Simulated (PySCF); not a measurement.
Constitutional and geometric isomers with formula C4H6. Gas-phase values, no solvent. One relaxed conformer stands for each flexible species; it need not be the lowest. Strings in code marks are SMILES.

Level of theory: PBE-D3(BJ)/def2-TZVP // B3LYP-D3(BJ)/def2-TZVP in PySCF. All candidates: neutral, multiplicity 1. 

```yaml
dipole_moment: 0.35 D
HOMO–LUMO gap: 5.13 eV
LUMO: -0.95 eV
```

### Question
Which member has these values?
A. `C=C1CC1`
B. `C=C=CC`
C. `CC1C=C1`
D. `CC#CC`

### Answer
C, `CC1C=C1`. The others give `C=C=CC`: 0.46 D, 5.42 eV, -0.64 eV; `CC#CC`: 0.00 D, 6.57 eV, 0.65 eV; `C=C1CC1`: 0.46 D, 5.42 eV, -0.87 eV
